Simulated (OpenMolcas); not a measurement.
# C3H4F2 (SMILES F/C=C\CF): a chain of runs, part 2 of 3

OpenMolcas 26.06. The steps go on from the part before.

**5. An energy scan at SC-NEVPT2(2,2)/ANO-RCC-VDZP (DKH2, RICD fitting, pt2 variant SC-NEVPT2) (run 4)**

The input, step4.input:

```
>>> COPY $CurrDir/step2.RasOrb $Project.RasOrb
>>> ForEach K in (1, 2, 3, 4, 5, 6, 7, 8, 9)

&GATEWAY
  Coord=$CurrDir/point$K.xyz
  Basis=ANO-RCC-VDZP
  Group=NoSym
  RICD

&SEWARD

&RASSCF
  FileOrb=$Project.RasOrb
  Spin=1
  Nactel=2 0 0
  Inactive=19
  Ras2=2
  OrbListing=Nothing

&CASPT2
  SC-NEVPT2
  Frozen=5
>>> EndDo
```

Command:

```sh
$ export MOLCAS_MEM=1860
$ pymolcas step4.input > step4.log
```

Output:

```text
--- Start Module: gateway ---

                                              &GATEWAY

                       available to each process: 1.9 GB of memory, 1 thread

++    Symmetry information:
      ---------------------

                    Character Table for C1

                             E
                    a        1  x, y, xy, Rz, z, xz, Ry, yz, Rx, I
--

++    Basis set information:
      ----------------------

      Basis set label: F.ANO-RCC...3S2P1D.

      Electronic valence basis set:
      ------------------
      Associated Effective Charge   9.000000 au
      Associated Actual Charge      9.000000 au
      Nuclear Model: Point charge

      Shell  nPrim  nBasis  Cartesian Spherical Contaminant
         s      14       3        X
         p       9       2        X
         d       4       1                 X

      Basis set label: C.ANO-RCC...3S2P1D.

      Electronic valence basis set:
      ------------------
      Associated Effective Charge   6.000000 au
      Associated Actual Charge      6.000000 au
      Nuclear Model: Point charge

      Shell  nPrim  nBasis  Cartesian Spherical Contaminant
         s      14       3        X
         p       9       2        X
         d       4       1                 X

      Basis set label: F.ANO-RCC...3S2P1D.

      Electronic valence basis set:
      ------------------
      Associated Effective Charge   9.000000 au
      Associated Actual Charge      9.000000 au
      Nuclear Model: Point charge

      Shell  nPrim  nBasis  Cartesian Spherical Contaminant
         s      14       3        X
         p       9       2        X
         d       4       1                 X

      Basis set label: H.ANO-RCC...2S1P.

      Electronic valence basis set:
      ------------------
      Associated Effective Charge   1.000000 au
      Associated Actual Charge      1.000000 au
      Nuclear Model: Point charge

      Shell  nPrim  nBasis  Cartesian Spherical Contaminant
         s       8       2        X
         p       4       1        X
--

++    Molecular structure info:
      -------------------------

                    ************************************************
                    **** Cartesian Coordinates / bohr, angstrom ****
                    ************************************************

     Center  Label                x              y              z                     x              y              z
        1      F1              -3.156115       1.168656      -1.516598             -1.670144       0.618426      -0.802549
        2      C2              -1.430145      -0.158359      -2.170917             -0.756800      -0.083800      -1.148800
        3      C3               0.510037      -0.671609      -0.688427              0.269900      -0.355400      -0.364300
[... 5 lines of this table left out ...]
        9      H9              -0.666317       1.619117       2.431889             -0.352600       0.856800       1.286900

                    ***************************************
                    *    InterNuclear Distances / bohr    *
                    ***************************************

               1 F1            2 C2            3 C3            4 C4            5 F5            6 H6
    1 F1       0.000000
    2 C2       2.273340        0.000000
    3 C3       4.184867        2.495097        0.000000
    4 C4       5.339830        4.701336        2.805529        0.000000
[... 4 lines of this table left out ...]
    9 H9       4.689622        4.992863        4.045690        2.062505        3.808825        7.039811

               7 H7            8 H8            9 H9
    7 H7       0.000000
    8 H8       4.911362        0.000000
    9 H9       5.858552        3.365969        0.000000

                    *******************************************
                    *    InterNuclear Distances / angstrom    *
                    *******************************************

               1 F1            2 C2            3 C3            4 C4            5 F5            6 H6
    1 F1       0.000000
    2 C2       1.203000        0.000000
    3 C3       2.214536        1.320348        0.000000
    4 C4       2.825717        2.487840        1.484622        0.000000
[... 4 lines of this table left out ...]
    9 H9       2.481641        2.642109        2.140887        1.091431        2.015544        3.725308

               7 H7            8 H8            9 H9
    7 H7       0.000000
    8 H8       2.598981        0.000000
    9 H9       3.100212        1.781194        0.000000

                    **************************************
                    *    Valence Bond Angles / degree    *
                    **************************************
                          Atom centers                 Phi
                      1 F1       2 C2       3 C3       122.64
                      1 F1       2 C2       6 H6       112.16
                      3 C3       2 C2       6 H6       125.20
                      2 C2       3 C3       4 C4       124.88
                      2 C2       3 C3       7 H7       117.18
                      4 C4       3 C3       7 H7       117.94
                      3 C3       4 C4       5 F5       109.86
                      3 C3       4 C4       8 H8       111.01
                      3 C3       4 C4       9 H9       111.51
                      5 F5       4 C4       8 H8       107.00
                      5 F5       4 C4       9 H9       108.21
                      8 H8       4 C4       9 H9       109.12

[... 143 lines left out ...]
                                         RASSCF iterations: Energy and convergence statistics
[... 22 lines left out ...]
      conf/sym  11     Coeff  Weight
[... 24 lines left out ...]
      Final state energy(ies):
[... 86 lines left out ...]
      Spin density orbitals for root   1 are written to the SPDORB.1 file
[... 93 lines left out ...]
      Reference energy:        -315.1108515002
[... 16 lines left out ...]
      Total energy:            -315.8691966358
[... 313 lines left out ...]
      Convergence after 11 iterations
[... 16 lines left out ...]
      Natural orbitals and occupation numbers for root  1
[... 23 lines left out ...]
::    RASSCF root number  1 Total energy:   -315.13196854
[... 95 lines left out ...]
 ###    WARNING: User changed nr of frozen orbitals.                         ###
[... 84 lines left out ...]
      Total energy:            -315.8934000044
[... 15 lines left out ...]
      Reference weight:           0.81811
[... 319 lines left out ...]
      Note: transformation to natural orbitals
[... 12 lines left out ...]
      *                                                    Final results                                                     *
[... 20 lines left out ...]
      Von Neumann Entropy (Root   1) =  0.12323
[... 140 lines left out ...]
      Imaginary shift                            0.00
[... 40 lines left out ...]
      Reference weight:           0.81537
[... 27 lines left out ...]
::    SC-NEVPT2 Root  1     Total energy:   -315.88717086
[... 306 lines left out ...]
      printout of CI-coefficients larger than  0.05 for root  1
[... 12 lines left out ...]
++    Final optimization conditions:
[... 46 lines left out ...]
      Dipole Moment (debye):
[... 129 lines left out ...]
 Compute H0 matrices for state    1
[... 29 lines left out ...]
  FINAL SC-NEVPT2 RESULT:
[... 237 lines left out ...]
      Nuclear repulsion energy =  156.61100052
[... 90 lines left out ...]
      energy=    -315.048740
[... 15 lines left out ...]
      RASSCF energy for state  1                   -315.04873993
[... 95 lines left out ...]
      Natural orbitals for root   1 are written to the RASORB.1 file
[... 92 lines left out ...]
  FINAL PC-NEVPT2 RESULT:
[... 15 lines left out ...]
      Reference energy:        -315.0487399291
[... 304 lines left out ...]
                                         RASSCF iterations: Energy and convergence statistics
[... 22 lines left out ...]
      conf/sym  11     Coeff  Weight
[... 24 lines left out ...]
      Final state energy(ies):
[... 84 lines left out ...]
      Spin density orbitals for root   1 are written to the SPDORB.1 file
[... 93 lines left out ...]
      Reference energy:        -315.0075595336
[... 16 lines left out ...]
      Total energy:            -315.7508441631
[... 311 lines left out ...]
      Convergence after 22 iterations
[... 16 lines left out ...]
      Natural orbitals and occupation numbers for root  1
[... 23 lines left out ...]
::    RASSCF root number  1 Total energy:   -314.98419684
[... 93 lines left out ...]
 ###    WARNING: User changed nr of frozen orbitals.                         ###
[... 84 lines left out ...]
      Total energy:            -315.7137933277
[... 15 lines left out ...]
      Reference weight:           0.81839
[... 317 lines left out ...]
      Note: transformation to natural orbitals
[... 12 lines left out ...]
      *                                                    Final results                                                     *
[... 20 lines left out ...]
      Von Neumann Entropy (Root   1) =  0.97745
[... 138 lines left out ...]
      Imaginary shift                            0.00
[... 40 lines left out ...]
      Reference weight:           0.82001
[... 27 lines left out ...]
::    SC-NEVPT2 Root  1     Total energy:   -315.69805128
[... 306 lines left out ...]
      printout of CI-coefficients larger than  0.05 for root  1
[... 12 lines left out ...]
++    Final optimization conditions:
[... 46 lines left out ...]
      Dipole Moment (debye):
[... 11 lines left out ...]
      LoProp population analysis for root number:  1
      -----------------------------------------------

++    LoProp analysis:
      ----------------

++    Static properties:
      ------------------

      LoProp Charges per center

                   F1       C2       C3       C4       F5       H6       H7       H8       H9
      Nuclear      9.0000   6.0000   6.0000   6.0000   9.0000   1.0000   1.0000   1.0000   1.0000
      Electronic  -9.0008  -6.1154  -6.1287  -5.8371  -9.3681  -0.8714  -0.8827  -0.8991  -0.8967

      Total       -0.0008  -0.1154  -0.1287   0.1629  -0.3681   0.1286   0.1173   0.1009   0.1033
--

      Natural Bond Order analysis for root number:  1

++    Natural Bond Order analysis
      ---------------------------
      Based on LoProp computed density
      -------------------------------------------------------------------------------------
      Atom A       Atom B       Bond Order
      -------------------------------------------------------------------------------------
      NBO located      1.000 non-bonded electrons on atom F1
      NBO located      1.000 non-bonded electrons on atom F1
      NBO located      0.998 non-bonded electrons on atom C2
      NBO located      0.999 non-bonded electrons on atom C3
      NBO located      0.998 non-bonded electrons on atom C4
      NBO located      1.000 non-bonded electrons on atom F5
      NBO located      0.974 non-bonded electrons on atom F5
      The remaining   15.600 electrons are to be considered as diffuse
--

--

      Average orbitals are written to the RASORB file
      Natural orbitals for root   1 are written to the RASORB.1 file
      Spin density orbitals for root   1 are written to the SPDORB.1 file

--- Stop Module: rasscf /rc=_RC_ALL_IS_WELL_ ---
--- Module rasscf spent 5 seconds ---

--- Start Module: caspt2 ---

                                              &CASPT2

                       available to each process: 1.9 GB of memory, 1 thread

 ###############################################################################
 ###    WARNING: User changed nr of frozen orbitals.                         ###
 ###############################################################################

++    Wave function specifications:
      -----------------------------

      Number of closed shell electrons          28
      Number of electrons in active shells       2
      Max number of holes in RAS1 space          0
      Max number of electrons in RAS3 space      0
      Number of inactive orbitals               14
      Number of active orbitals                  2
      Number of secondary orbitals              69
      Spin quantum number                      0.0
      State symmetry                             1
      Number of CSFs                             3
      Number of CASSCF root(s) available         1
      NEVPT2 state passed to geometry opt.       1
      A file JOBMIX will be created
      This is a CASSCF or RASSCF reference function
--

++    Orbital specifications:
      -----------------------

      Symmetry species                           1
                                                 a
      Frozen orbitals                            5
      Inactive orbitals                         14
      Active orbitals                            2
      Secondary orbitals                        69
      Deleted orbitals                           0
      Number of basis functions                 90
--

++    NEVPT2 specifications:
      ----------------------

      Type of calculation                        SS-NEVPT2
      Internal contraction for energies          partially and strongly contracted
                                                 (PC-NEVPT2 and SC-NEVPT2)
      Denominator threshold for SC-NEVPT2        1.00E-09
      Fock operator                              state-specific
      0th-order Hamiltonian                      DYALL
      IPEA shift                                 0.00
      Real shift                                 0.00
      Imaginary shift                            0.00
      The input orbitals will be transformed to quasi-canonical
--

--------------------------------------------------------------------------------
 Estimated memory requirements:
  POLY3 :                   250070
  RHS:                      786050
  SIGMA :                   757150
  PRPCTL:                        0
 Available workspace:    232484308

++ NEVPT2 computation for group   1

********************************************************************************
 Multi-State initialization phase begins for group   1
--------------------------------------------------------------------------------
********************************************************************************
 Compute H0 matrices for state    1
--------------------------------------------------------------------------------
--------------------------------------------------------------------------------
 H0 matrices have been computed.

********************************************************************************
  NEVPT2 EQUATION SOLUTION
--------------------------------------------------------------------------------

  Total nr of NEVPT2 parameters:
   Before reduction:      645806
   After  reduction:      633967

 Variance of |WF0>:       2.9361740845
-----------------------------------------------------------------------------------------------------------------------------

  FINAL PC-NEVPT2 RESULT:

      Reference energy:        -314.9736877725
      E2 (Non-variational):      -0.7202668714
      E2 (Variational):          -0.7202668714
      Total energy:            -315.6939546439
      Residual norm:              0.0000000000
      Reference weight:           0.82044

      Contributions to the PC-NEVPT2 correlation energy
      Active & Virtual Only:         -0.0000104708
      One Inactive Excited:          -0.0791088076
      Two Inactive Excited:          -0.6411475929

  FINAL SC-NEVPT2 RESULT:

      Reference energy:        -314.9736877725
      E2 (Non-variational):      -0.7202483221
      E2 (Variational):          -0.7202483221
      Total energy:            -315.6939360946
      Residual norm:              0.0000000000
      Reference weight:           0.82048

      Contributions to the SC-NEVPT2 correlation energy
      Active & Virtual only:         -0.0000105347
      One Inactive Excited:          -0.0790903855
      Two Inactive Excited:          -0.6411474018

   (Skip denominator check etc. with SC-NEVPT2 wavefunction)

   (Skipping property calculation,
    use PROP keyword to activate)
--

  Total SC-NEVPT2 energies:
::    SC-NEVPT2 Root  1     Total energy:   -315.69393609

  A NEW JOBIPH FILE NAMED 'JOBMIX' IS PREPARED.
********************************************************************************
--- Stop Module: caspt2 /rc=_RC_ALL_IS_WELL_ ---

>>> END FOREACH

.##################.
.# Happy landing! #.
.##################.

    Timing: Wall=74.05 User=68.93 System=4.99
```

It took 75 s on 1 thread of Arm Neoverse V1, shared host; peak memory 0.083 GiB.

The scan, from its lowest point:

| C2–F1 (Å) | energy (kJ/mol) |
| --- | --- |
| 1.203 | 63.2 |
| 1.336 | 0.0 |
| 1.470 | 16.0 |
| 1.670 | 98.2 |
| 1.938 | 231.4 |
| 2.272 | 373.9 |
| 2.672 | 471.8 |
| 3.207 | 512.5 |
| 4.009 | 523.3 |

[end of part 2 of 3]
